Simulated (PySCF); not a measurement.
PySCF input:

```python
from pyscf import gto, scf, dft

mol = gto.M(
    atom='''
    N    -0.00000000    0.00000000    0.00000000
    H    -0.01073378    1.02502493   -0.03038898
    H     0.89333025   -0.50366246    0.00006664
    H    -0.88259648   -0.52136248    0.03032234
    ''',
    basis='def2-tzvpd',
    charge=1,
    spin=1,
    verbose=4,
)

mf = dft.UKS(mol, xc='mn15').density_fit(auxbasis='def2-universal-jkfit')
mf.grids.level = 4
mf.conv_tol = 1e-9
mf.max_cycle = 100
mf.max_memory = 1500
mf.kernel()
if not mf.converged:
    mf = mf.newton()
    mf.kernel(mf.make_rdm1())
for _ in range(2):
    mo, _, stable, _ = mf.stability(return_status=True)
    if stable:
        break
    mf.kernel(mf.make_rdm1(mo, mf.mo_occ))
mf.analyze()
```

What final total energy does it print?

-56.13526 Eh (MN15/def2-TZVPD).
